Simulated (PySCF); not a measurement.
Isomers of C5H8O, mass 84.058 u with the commonest isotopes. Method: PBE0/pcSseg-1 in PySCF (dipole) on a GFN2-xTB geometry, gas phase. One conformer each, none proved a minimum here; rigid rotors.

**Question.** Order these by dipole moment, largest first.
A. `[CH2:1]=[CH:2][C:3](=[O:4])[CH2:5][CH3:6]` with C1–C2–C3–O4 4°, C2–C3–C5–C6 -179°
B. `[OH:1][C@H:2]1[CH:3]=[CH:4][CH2:5][CH2:6]1` with H–O1–C2–C3 56°, O1–C2–C3–C4 127°, C3–C4–C5–C6 -9°, C4–C5–C6–C2 14°, O1–C2–C6–C5 -135° (2-cyclopenten-1-ol)
C. `[CH3:1]/[CH:2]=[CH:3]/[C:4]([CH3:5])=[O:6]` with C2–C3–C4–C5 -179°
D. `[CH3:1][O:2][C:3]1([CH3:4])[CH:5]=[CH:6]1` with C1–O2–C3–C4 179°
E. `[CH:1]#[C:2][C:3]([CH3:4])([CH3:5])[OH:6]` with C2–C3–O6–H 57°

**Answer.** C (3.12 D), A (2.67 D), D (1.61 D), B (1.49 D), E (1.36 D).

**Question.** Order these by out-of-plane moment Σ m c² = (Ia + Ib − Ic)/2, smallest first.
A. `[CH3:1][O:2][C:3]1([CH3:4])[CH:5]=[CH:6]1` with C1–O2–C3–C4 179°
B. `[CH:1]#[C:2][C:3]([CH3:4])([CH3:5])[OH:6]` with C2–C3–O6–H 57°
C. `[CH2:1]=[CH:2][C:3](=[O:4])[CH2:5][CH3:6]` with C1–C2–C3–O4 4°, C2–C3–C5–C6 -179°
D. `[OH:1][C@H:2]1[CH:3]=[CH:4][CH2:5][CH2:6]1` with H–O1–C2–C3 56°, O1–C2–C3–C4 127°, C3–C4–C5–C6 -9°, C4–C5–C6–C2 14°, O1–C2–C6–C5 -135° (2-cyclopenten-1-ol)

**Answer.** C (3.17 u·Å²), D (10.19 u·Å²), A (18.37 u·Å²), B (50.95 u·Å²).

**Question.** Order these by rotational constant A, smallest first.
A. `[CH3:1]/[CH:2]=[CH:3]/[C:4]([CH3:5])=[O:6]` with C2–C3–C4–C5 -179°
B. `[CH2:1]=[CH:2][C:3](=[O:4])[CH2:5][CH3:6]` with C1–C2–C3–O4 4°, C2–C3–C5–C6 -179°
C. `[CH3:1][O:2][C:3]1([CH3:4])[CH:5]=[CH:6]1` with C1–O2–C3–C4 179°
D. `[OH:1][C@H:2]1[CH:3]=[CH:4][CH2:5][CH2:6]1` with H–O1–C2–C3 56°, O1–C2–C3–C4 127°, C3–C4–C5–C6 -9°, C4–C5–C6–C2 14°, O1–C2–C6–C5 -135° (2-cyclopenten-1-ol)
E. `[CH:1]#[C:2][C:3]([CH3:4])([CH3:5])[OH:6]` with C2–C3–O6–H 57°

**Answer.** E (4783 MHz), C (5358 MHz), D (6820 MHz), A (9113 MHz), B (9562 MHz).

| SMILES | point group | Ia (u·Å²) | Ib (u·Å²) | Ic (u·Å²) | κ | μa (D) | μb (D) | μc (D) |
| --- | --- | --- | --- | --- | --- | --- | --- | --- |
| COC1(C)C=C1 | Cs | 94.32 | 140.84 | 198.44 | -0.26 | 0.05 | 1.61 | 0.02 |
| C=CC(=O)CC | near Cs | 52.85 | 235.86 | 282.38 | -0.91 | 0.56 | 2.61 | 0.04 |
| C#CC(C)(C)O | – | 105.67 | 180.40 | 184.17 | -0.94 | 0.46 | 1.12 | 0.63 |
| O[C@H]1C=CCC1 | C1 | 74.11 | 150.09 | 203.82 | -0.59 | 0.66 | 1.06 | 0.81 |
| C/C=C/C(C)=O | – | 55.46 | 266.37 | 315.58 | -0.92 | 1.80 | 2.55 | 0.01 |

Cost: 5 timed runs behind this (PBE0/pcSseg-1 NMR shielding; inputs of 14 atoms) took 12 to 16 s of wall time each (median 14 s), on one thread (processor not recorded).
